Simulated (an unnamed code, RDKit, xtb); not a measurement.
# Isomers of C3H5NOS, a sample narrowed down

Which of a sample of isomers of C3H5NOS is the most stable in the gas at 298.15 K, and what are its properties? The sample is small against all isomers, and the most stable one of this formula need not be in it.

The funnel: GFN2-xTB relaxations, single points with a density functional, relaxations at PBE-D3(BJ)/def2-SVP, harmonic vibrations (at GFN2-xTB), and a last energy at a higher level. All values are calculated.

## 1. Candidates

Isomers were taken from a list of plausible structures; this is a sample, not all of them. That gives 3 candidates.

```tsv
label	SMILES	spin
c018	C=C(S)NC=O	singlet
c548	C=C(S)/N=C/O	singlet
c692	C=C(S)/N=C\O	singlet
```

Candidates are built by distance geometry, with a force field where one applies, in up to four conformers (letters a to d).

## 2. First filter: tight binding

All 5 starts are relaxed the same way. One of them, c692b (taken from a list of tautomers, embedded by distance geometry and MMFF94), in full:

start.xyz

```xyz
11
c692b
C     -2.091198    -0.848310     1.214459
C     -1.343257     0.012581     1.916709
C      0.701853    -0.180933     2.890050
N     -0.518299    -0.465583     2.888843
O      1.345339     0.638218     2.022962
S     -1.529171     1.756504     1.617846
H     -2.801335    -0.556326     0.458759
H     -2.040551    -1.878929     1.401678
H     -2.746091     1.674864     0.979135
H      1.422627    -0.619316     3.664594
H      0.716455     1.086652     1.459177
```

Started as:

```bash
$ xtb start.xyz --gfn 2 --opt
```

Standard output (excerpt; [...] marks lines left out):

```text
* xtb version 6.7.1
[...]
          :  # basis functions                  35          :
[...]
          :  # electrons                        34          :
[...]
          :  Hamiltonian                  GFN2-xTB          :
[...]
          :  net charge                          0          :
          :  unpaired electrons                  0          :
[...]
   *** convergence criteria satisfied after 12 iterations ***
[...]
   *** GEOMETRY OPTIMIZATION CONVERGED AFTER 18 ITERATIONS ***
[...]
   *** convergence criteria satisfied after 3 iterations ***
[...]
         ::                     SUMMARY                     ::
         :::::::::::::::::::::::::::::::::::::::::::::::::::::
         :: total energy             -19.166449833672 Eh    ::
         :: gradient norm              0.000586138872 Eh/a0 ::
         :: HOMO-LUMO gap              3.120487917477 eV    ::
         ::.................................................::
         :: SCC energy               -19.383643837594 Eh    ::
         :: -> isotropic ES            0.029636181038 Eh    ::
         :: -> anisotropic ES          0.003424997840 Eh    ::
         :: -> anisotropic XC          0.010078641922 Eh    ::
         :: -> dispersion             -0.007436299709 Eh    ::
         :: repulsion energy           0.217194003922 Eh    ::
         :: add. restraining           0.000000000000 Eh    ::
         :: total charge               0.000000000000 e     ::
         :::::::::::::::::::::::::::::::::::::::::::::::::::::
[...]
        17        2.0000           -0.3791642             -10.3176 (HOMO)
        18                         -0.2644883              -7.1971 (LUMO)
[...]
     #   Z          covCN         q      C6AA      α(0)
     1   6 C        2.892    -0.114    30.887     9.112
     2   6 C        2.885     0.128    25.199     8.230
     3   6 C        2.715     0.217    23.422     7.922
     4   7 N        1.852    -0.249    27.344     7.750
     5   8 O        1.659    -0.350    19.903     6.022
     6  16 S        1.955    -0.306   154.353    20.910
     7   1 H        0.926     0.044     2.402     2.424
     8   1 H        0.926     0.063     2.162     2.300
     9   1 H        0.923     0.169     1.270     1.762
    10   1 H        0.925     0.068     2.110     2.272
    11   1 H        0.806     0.332     0.633     1.250
[...]
     #   Z sym  total        # sym  WBO       # sym  WBO       # sym  WBO
 ---------------------------------------------------------------------------
     1   6 C    3.984 --     2 C    1.787     7 H    0.975     8 H    0.965
                             3 C    0.103
     2   6 C    3.951 --     1 C    1.787     4 N    1.170     6 S    0.954
     3   6 C    3.939 --     4 N    1.714     5 O    1.163    10 H    0.942
                             1 C    0.103
     4   7 N    3.167 --     3 C    1.714     2 C    1.170     5 O    0.163
     5   8 O    2.238 --     3 C    1.163    11 H    0.848     4 N    0.163
     6  16 S    2.134 --     2 C    0.954     9 H    0.950
     7   1 H    0.997 --     1 C    0.975
     8   1 H    0.996 --     1 C    0.965
     9   1 H    0.971 --     6 S    0.950
    10   1 H    0.994 --     3 C    0.942
    11   1 H    0.890 --     5 O    0.848
[...]
molecular dipole:
                 x           y           z       tot (Debye)
 q only:       -0.063      -0.121      -0.307
   full:       -0.363       0.004      -0.554       1.684
molecular quadrupole (traceless):
[...]
          | TOTAL ENERGY              -19.166449833672 Eh   |
          | GRADIENT NORM               0.000586138872 Eh/α |
          | HOMO-LUMO GAP               3.120487917477 eV   |
           -------------------------------------------------
[...]
```

## 3. Distinct minima at GFN2-xTB

5 of the 5 relaxations converged. 5 distinct structures remain:

```tsv
label	start	SMILES after	spin	energy (kcal/mol)
c018b	drawn	C=C(S)NC=O	singlet	0.0
c018a	drawn	C=C(S)NC=O	singlet	0.7
c692b	drawn	C=C(S)/N=C\O	singlet	5.9
c692a	drawn	C=C(S)/N=C\O	singlet	6.4
c548a	drawn	C=C(S)/N=C/O	singlet	6.7
```

## 4. Screening with a density functional

A choice of the minima (the low ones first, few conformers of a pattern, up to a cap) and the lowest that fell apart get a single point at r2SCAN-D4/def2-SVP on the tight-binding geometry, and one at HF/STO-3G for comparison. Some singlets are also tried as triplets at the same geometry (label ending in t). The first, c018b:

input.yaml

```yaml
crystal:
  periodic: [false, false, false]
  atoms:
    - {symbol: C, position_ang: [-2.050496, -1.268644, 2.476393]}
    - {symbol: C, position_ang: [-1.475426, -0.140905, 2.059381]}
    - {symbol: C, position_ang: [0.681517, 0.860909, 1.279804]}
    - {symbol: "N", position_ang: [-0.108328, -0.133620, 1.732964]}
    - {symbol: O, position_ang: [0.364238, 2.006752, 1.051988]}
    - {symbol: S, position_ang: [-2.415587, 1.345092, 1.919937]}
    - {symbol: H, position_ang: [-1.500410, -2.187655, 2.574718]}
    - {symbol: H, position_ang: [-3.092782, -1.283407, 2.729883]}
    - {symbol: H, position_ang: [-1.389181, 2.076960, 1.471963]}
    - {symbol: H, position_ang: [0.323470, -1.038396, 1.866477]}
    - {symbol: H, position_ang: [1.716018, 0.508259, 1.125721]}
basis:
  gaussian:
    orbitals: def2-SVP
hamiltonian:
  xc: {name: r2SCAN}
  dispersion: d4
scf:
  lower_state_search: "off"
output:
  orbitals: {seedname: orbitals}
```

Started as:

```bash
$ dft run input.yaml --threads 2 --pin off --max-ram 5220MiB --events-out events.jsonl --progress --plain --runs-dir runs
```

Standard output (excerpt; [...] marks lines left out):

```text
Warning: RAYON_NUM_THREADS=2 ignored (pool sized by the plan → 2); use --threads N
Functional definition: r2SCAN
  name "r2SCAN"
[...]
1284 factors; their error is unknown
[...]
mean field -17551.52738515 eV, -645.0067345515 hartree, gradient 4.1e-6 eV, S^2 0.000000; 0 other end points of the search recorded, 0 dependent functions left out
reference -17551.52739368 eV, -645.0067348650 hartree; 27, 27 occupied and 86, 86 virtual orbitals, 1284 factors
Total energy: -17551.59546219 eV, -645.0092363367 hartree
Checks for a lower state left out: stability, starts, cluster_reference, orbital_swaps, neighbouring_geometries, increment
```

Run time: 1.9 s. Hardware: 2 threads of Intel Xeon Platinum 8375C at 2.90GHz (Ice Lake), shared host; peak memory 0.15 GiB.

Relative energies in kcal/mol, each column from its lowest structure that stays in one piece:

```tsv
label	SMILES	spin	GFN2-xTB	HF/STO-3G	r2SCAN-D4/def2-SVP
c018b	C=C(S)NC=O	singlet	0.0	1.8	0.0
c018a	C=C(S)NC=O	singlet	0.7	0.0	1.9
c692a	C=C(S)/N=C\O	singlet	6.4	15.5	12.3
c548a	C=C(S)/N=C/O	singlet	6.7	7.5	12.9
c692b	C=C(S)/N=C\O	singlet	5.9	16.3	15.8
c018bt	C=C(S)NC=O	triplet	–	–	75.6
c692at	C=C(S)/N=C\O	triplet	–	–	86.0
```

## 5. Refinement at PBE-D3(BJ)/def2-SVP

3 candidates are relaxed at PBE-D3(BJ)/def2-SVP (chosen among the lowest in one piece, one conformer a pattern). The first, c018b:

Changes to input.yaml since step 4:

```diff
@@ -6,3 +6,3 @@
     - {symbol: C, position_ang: [0.681517, 0.860909, 1.279804]}
-    - {symbol: "N", position_ang: [-0.108328, -0.133620, 1.732964]}
+    - {symbol: N, position_ang: [-0.108328, -0.133620, 1.732964]}
     - {symbol: O, position_ang: [0.364238, 2.006752, 1.051988]}
@@ -18,7 +18,7 @@
 hamiltonian:
-  xc: {name: r2SCAN}
-  dispersion: d4
+  xc: pbe
+  dispersion: d3bj
 scf:
-  lower_state_search: "off"
-output:
-  orbitals: {seedname: orbitals}
+  lower_state_search: off
+relax:
+  f_tol: 0.006
```

Started as:

```bash
$ dft run input.yaml --threads 2 --pin off --max-ram 5220MiB --events-out events.jsonl --progress --plain --runs-dir runs
```

Standard output (excerpt; [...] marks lines left out):

```text
Warning: RAYON_NUM_THREADS=2 ignored (pool sized by the plan → 2); use --threads N
[...]
Functional definition: PBE
  name "PBE"
[...]
1284 factors; their error is unknown
[...]
mean field -17543.48703831 eV, -644.7112572552 hartree, gradient 9.1e-6 eV, S^2 0.000000; 0 other end points of the search recorded, 0 dependent functions left out
[...]
reference -17543.48706766 eV, -644.7112583337 hartree; 27, 27 occupied and 86, 86 virtual orbitals, 1284 factors
relax step   1: F+E_penalty+E_count = -17543.76713072 eV  Δ(F+E_penalty+E_count) = +0.000e0 eV  max|allowed force component| = 1.548e0 eV/Å  Δτ_max = 0.0000 Å  (19 SCF iters, accepted)
[...]
relax step   6: F+E_penalty+E_count = -17543.87636628 eV  Δ(F+E_penalty+E_count) = -6.502e-5 eV  max|allowed force component| = 1.031e-2 eV/Å  Δτ_max = 0.0045 Å  (24 SCF iters, accepted)
[...]
Atom 2 at     0.691944     0.875428     1.275911 Å, force     0.003266    -0.000647    -0.000680 eV/Å
Atom 3 at    -0.124523    -0.126370     1.730712 Å, force     0.000233    -0.003189     0.000583 eV/Å
Atom 4 at     0.386564     2.044370     1.046941 Å, force    -0.000021     0.000908     0.000134 eV/Å
Atom 5 at    -2.437314     1.361497     1.913216 Å, force     0.000376     0.000273    -0.000453 eV/Å
Atom 6 at    -1.483074    -2.216512     2.582905 Å, force    -0.000427    -0.000674     0.000329 eV/Å
Atom 7 at    -3.135571    -1.320590     2.752931 Å, force    -0.000290     0.000076     0.000138 eV/Å
Atom 8 at    -1.349894     2.086963     1.459238 Å, force    -0.000173    -0.000070     0.000108 eV/Å
Atom 9 at     0.335488    -1.032375     1.852810 Å, force    -0.001526     0.002878    -0.000565 eV/Å
Atom 10 at     1.739513     0.499871     1.121758 Å, force    -0.001575     0.000844     0.000190 eV/Å
Dipole moment:     0.401418    -0.579973     0.052167 e Å
Checks for a lower state left out: stability, starts, cluster_reference, orbital_swaps, neighbouring_geometries, increment
```

Wall time 10 s (2 threads of Intel Xeon Platinum 8375C at 2.90GHz (Ice Lake), shared host); peak memory 0.16 GiB.

Energy change by step (eV): 0.0000, -0.0972, -0.1080, -0.1089, -0.1092, -0.1092, -0.1092.

After the run. Bond lengths: C1–C2 1.357 Å, C2–N4 1.415 Å, C3–N4 1.370 Å, C3–O5 1.230 Å, C2–S6 1.773 Å, C1–H7 1.100 Å, C1–H8 1.097 Å, S6–H9 1.384 Å, N4–H10 1.023 Å, C3–H11 1.123 Å. Some angles: C1–C2–N4 119.3°, C1–C2–S6 121.5°, N4–C2–S6 119.2°, C2–N4–C3 131.5°, N4–C3–O5 127.5°, C2–C1–H7 121.2°, C2–C1–H8 120.5°, C2–N4–H10 113.8°, C3–N4–H10 114.8°, N4–C3–H11 110.9°.

## 6. Ranking at PBE-D3(BJ)/def2-SVP

```tsv
label	spin	r2SCAN-D4/def2-SVP (kcal/mol)	PBE-D3(BJ)/def2-SVP, relaxed (kcal/mol)	time
c018b	singlet	0.0	0.0	10 s
c692a	singlet	12.3	11.5	15 s
c548a	singlet	12.9	13.4	17 s
```

c018b: Bond lengths: C1–C2 1.357 Å, C2–N4 1.415 Å, C3–N4 1.370 Å, C3–O5 1.230 Å, C2–S6 1.773 Å, C1–H7 1.100 Å, C1–H8 1.097 Å, S6–H9 1.384 Å, N4–H10 1.023 Å, C3–H11 1.123 Å. Some angles: C1–C2–N4 119.3°, C1–C2–S6 121.5°, N4–C2–S6 119.2°, C2–N4–C3 131.5°, N4–C3–O5 127.5°, C2–C1–H7 121.2°, C2–C1–H8 120.5°, C2–N4–H10 113.8°, C3–N4–H10 114.8°, N4–C3–H11 110.9°.

c692a: Bond lengths: C1–C2 1.355 Å, C2–N4 1.376 Å, C3–N4 1.290 Å, C3–O5 1.337 Å, C2–S6 1.856 Å, C1–H7 1.100 Å, C1–H8 1.098 Å, S6–H9 1.367 Å, C3–H10 1.107 Å, O5–H11 1.004 Å. Some angles: C1–C2–N4 122.5°, C1–C2–S6 115.7°, N4–C2–S6 121.8°, C2–N4–C3 126.9°, N4–C3–O5 130.0°, C2–C1–H7 118.9°, C2–C1–H8 121.3°, N4–C3–H10 118.6°, O5–C3–H10 111.4°, C3–O5–H11 107.7°.

c548a: Bond lengths: C1–C2 1.357 Å, C2–N4 1.397 Å, C3–N4 1.280 Å, C3–O5 1.339 Å, C2–S6 1.790 Å, C1–H7 1.099 Å, C1–H8 1.099 Å, S6–H9 1.361 Å, C3–H10 1.111 Å, O5–H11 0.983 Å. Some angles: C1–C2–N4 125.2°, C1–C2–S6 120.7°, N4–C2–S6 114.1°, C2–N4–C3 120.0°, N4–C3–O5 122.4°, C2–C1–H7 120.2°, C2–C1–H8 121.3°, N4–C3–H10 125.4°, O5–C3–H10 112.2°, C3–O5–H11 106.0°.

[end of part 1 of 2]
